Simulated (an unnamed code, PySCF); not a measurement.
Reaction (SMILES): C1CSC1 + 3 C (CH4) + S (H2S) → 2 CC (C2H6) [ethane] + 2 CS (CH4S) [methanethiol]
Geometries: B3LYP-D3(BJ)/def2-TZVP minima from the unnamed code, one conformer each, not searched for the lowest.

Quantity: bond separation energy (enthalpy at 298 K, with B3LYP-D3(BJ) rigid-rotor harmonic-oscillator terms from PySCF), in kcal/mol. Correlated levels leave the core frozen unless marked. Spin-orbit coupling is left out. Non-relativistic. CBS marks a two-point X^-3 extrapolation of the correlation energy; Hartree-Fock from the larger set. [CCSD(T)-MP2]/basis is that difference in the basis named.

From measured enthalpies of formation at 298 K: -7.2 kcal/mol (C1CSC1 14.5, CRC Handbook; C (CH4) -17.8, ATcT 1.112; CC (C2H6) -20.0, ATcT 1.112; CS (CH4S) -5.5, G2/97 table; S (H2S) -4.9, G2/97 table). It holds spin-orbit effects, and any other conformers, which the calculations lack, and core correlation, which the frozen-core levels lack. This is an older compilation, not checked against later work.

```
level                                                                 program  bond separation energy (kcal/mol)  error against measurement
-------------------------------------------------------------  --------------  ---------------------------------  -------------------------
PBE-D4/def2-TZVPD                                             unnamed + dftd4                               -8.2                       -1.0
PBE0/def2-SVP                                                         unnamed                              -11.0                       -3.8
MP2/cc-pV(T+d)Z                                                       unnamed                               -7.0                        0.2
RI-MP2/cc-pV(Q+d)Z                                                    unnamed                               -7.1                        0.1
CCSD(T)/aug-cc-pV(D+d)Z                                               unnamed                               -7.5                       -0.3
CCSD(T)/cc-pV(T+d)Z                                                   unnamed                               -7.7                       -0.5
RI-MP2/CBS(cc-pV(T+d)Z,cc-pV(Q+d)Z)+[CCSD(T)-MP2]/cc-pV(T+d)Z         unnamed                               -7.9                       -0.7
```
